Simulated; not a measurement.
**CrRh3: from a trial structure to a relaxed crystal**

These are results of DFT PBE, scalar-relativistic, plane waves, PAW, not measurements. Cutoff 420 eV, Γ-centred k mesh, Gaussian smearing, no spin polarisation in the final step.

A relaxed cell is given with its space group left out.

```
Cr Rh
1.0
     4.36497    0.00000    0.00000
    -2.18249    3.78018    0.00000
     0.00000    0.00000    4.39529
Cr Rh
1 3
Direct
  0.00000 0.00000 0.00000
  0.00000 0.00000 0.50000
  0.33333 0.66667 0.00000
  0.66667 0.33333 0.00000
```

Formation energies are uncorrected and refer to the elements' standard structures at the same level.

Problem. What space group does it have?

Solution. P6/mmm (No. 191). Conventional cell: a = 4.365 Å, c = 4.395 Å. Cr has 2 Rh at 2.20 Å and 6 Rh at 2.52 Å; around Rh on Wyckoff site b (1 atom of the primitive cell) lie 2 Cr at 2.20 Å; around Rh on Wyckoff site c (2 atoms of the primitive cell) lie 3 Cr at 2.52 Å and 3 Rh at 2.52 Å.

Problem. How far does it lie from the elements in energy?

Solution. 1.08 eV/atom.

Problem. Is it a metal?

Solution. Yes, bands cross the Fermi level on the 12×12×10 mesh.

The final run used a 12×12×10 mesh on its 4-atom cell and 0.10 eV smearing. For metals, differences of a few meV/atom aren't resolved. The cell came from a trial start, so CrRh3 may not exist in this structure.

Cost: 3 runs of about 0.86 core-minutes in all, on Intel Xeon 6975P-C (Granite Rapids) (shared hosts).